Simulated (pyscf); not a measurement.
Optimised with ωB97X-D3(BJ)/def2-SVP in PySCF. Correlated levels are frozen-core, on RHF or UHF. ΔMP2 is the change of the MP2 total energy from the triple- to the quadruple-zeta basis.

Question: H₂C=C=C=CH₂ → :HC–CH=C=CH₂ [singlet]
Surface: singlet. Broken: C–H. Formed: C–H. Give ΔE‡ and ΔE from CCSD(T)/def2-TZVPP + ΔMP2(QZVPP), relative to the reactant's lowest minimum found.

Answer: ΔE‡ = 76.2 kcal/mol, ΔE = +62.3 kcal/mol. Zero-point energy shifts the barrier by -3.3 kcal/mol. It is a hydrogen shift, with an imaginary mode of 366i cm⁻¹. H₂C=C=C=CH₂ lies 7.2 kcal/mol over its isomer HC≡C–CH=CH₂, and others may lie lower still (electronic energy, ωB97M-D3(BJ)). :HC–CH=C=CH₂ [singlet] lies 66.6 kcal/mol over its isomer HC≡C–CH=CH₂, and others may lie lower still (electronic energy, ωB97M-D3(BJ)). One saddle was located; it need not be the lowest between these sides. A restricted singlet here is unstable towards spin polarisation, as is usual where a triplet lies low; its energy is less safe. The CCSD(T) − MP2 part came from the unnamed code, without density fitting, on the same reference.
